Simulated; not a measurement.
Input file:

```yaml
crystal:
  periodic: [false, false, false]
  atoms:
    - {symbol: Si, position_ang: [0.000000, 0.000000, 0.000000]}
    - {symbol: O, position_ang: [0.000000, 0.000000, 1.723500]}
basis:
  gaussian: {orbitals: 6-31G, fitting: {mean_field: def2-universal-jkfit}}
total_charge: 1
magnetization: {spin_polarized: false, initial_magnetization: 1}
correlation: {active_space: {window: {electrons: 7, orbitals: 5}}}
accuracy: high
scf: {lower_state_search: light}
```

```sh
$ dft run in.yaml --threads 1 --pin off --events-out ev --progress --plain --max-ram 2393MiB
```

Log:

```
205 factors; integrals over basis functions are off by at most 2.9e-3 eV
mean field evaluation 1: about -9866.8880 eV, gradient 8.0e1 eV
mean field evaluation 2: about -9776.2297 eV, gradient 1.6e2 eV
mean field evaluation 4: about -9885.4829 eV, gradient 6.2e0 eV
mean field evaluation 8: about -9886.5515 eV, gradient 1.8e0 eV
mean field evaluation 16: about -9886.7299 eV, gradient 7.0e-1 eV
mean field evaluation 32: about -9886.6461 eV, gradient 1.3e-3 eV
mean field evaluation 64: about -9887.4680 eV, gradient 2.5e0 eV
mean field evaluation 96: about -9876.5668 eV, gradient 8.8e0 eV
mean field evaluation 128: about -9886.6461 eV, gradient 9.7e-3 eV
mean field -9887.63223934 eV, -363.3637827180 hartree, gradient 1.5e-8 eV, S^2 0.750000; 13 other end points of the search recorded, 0 dependent functions left out
reference -9887.63223934 eV, -363.3637827180 hartree; 11, 10 occupied and 11, 12 virtual orbitals, 205 factors
state -9888.21541062 eV, -363.3852138671 hartree
Total energy: -9888.21541062 eV, -363.3852138671 hartree
```

Natural occupations: 1.9996 1.9987 1.9727 1.0000 0.0290.

Ran on 1 thread of Arm Neoverse V2, shared host: 0.66 s wall, 0.2 GiB peak host memory.
